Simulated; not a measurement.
C6H10 can be A, `CC1CC=CC1`, or B, `CC#CCCC`.

Calculated with an electronic-structure code (gas phase, PBE0-D4/def2-TZVP geometries, no zero-point term in ΔE). CBS: MP2 limit from def2 TZ/QZ plus the TZ coupled-cluster correction, frozen cores. Functionals use def2-TZVPP. B3LYP here is the variant with VWN-RPA as its local correlation; programs differ in this. One conformer a species, not always the lowest.

Problem. Which is lower in electronic energy at CCSD(T)/CBS, and by how much? (Estimate.)

Solution. The program gave: A, by 24.6 kcal/mol.

Problem. Give E(B) − E(A) in kcal/mol with PBE0-D4, B3LYP, ωB97M-V, BLYP-D4, B2PLYP, CCSD(T)/def2-TZVPP, CCSD(T)/def2-SVP. (An estimate is asked.)

Solution. The calculation gave: PBE0-D4 27.6, B3LYP 19.8, ωB97M-V 25.2, BLYP-D4 20.1, B2PLYP 21.1, CCSD(T)/def2-TZVPP 24.9, CCSD(T)/def2-SVP 25.8. None reverses the order clearly.

Problem. Does the order hold for the free energy at 298.15 K (harmonic terms from PBE0-D4)? (An estimate is asked.)

Solution. The program gave: Yes: G(B) − G(A) = +20.4 kcal/mol, for one conformer each. Modes under 60 cm⁻¹, often nearly free rotors, make the harmonic entropy too high.

Largest T1 diagnostic: 0.010.

At CCSD(T), def2-SVP lies +1.1 kcal/mol from the extrapolated value and def2-TZVPP +0.3 kcal/mol. Leaving LDA and LC-ωPBE aside and taking each functional with its dispersion term where it has one, the values spread over 7.5 kcal/mol, from BLYP-D4 to PBE0-D4. LDA lies +7.1 kcal/mol from PBE without D4.

Wall times of runs on species here (16 atoms): BLYP-D4/def2-TZVPP single point (2 runs), 1.6 to 4.2 s each; LC-wPBE/def2-TZVPP single point (2 runs), 1.6 to 6.5 s each; wB97M-V/def2-TZVPP single point (2 runs), 2.7 to 12 s each; PBE0-D4/def2-TZVP vibrational analysis (2 runs), 90 s to 1.9 min each. They ran on one NVIDIA H100 GPU, with 2 threads of AMD EPYC 7R13. The hosts and some GPUs were shared, and the program was a development build.
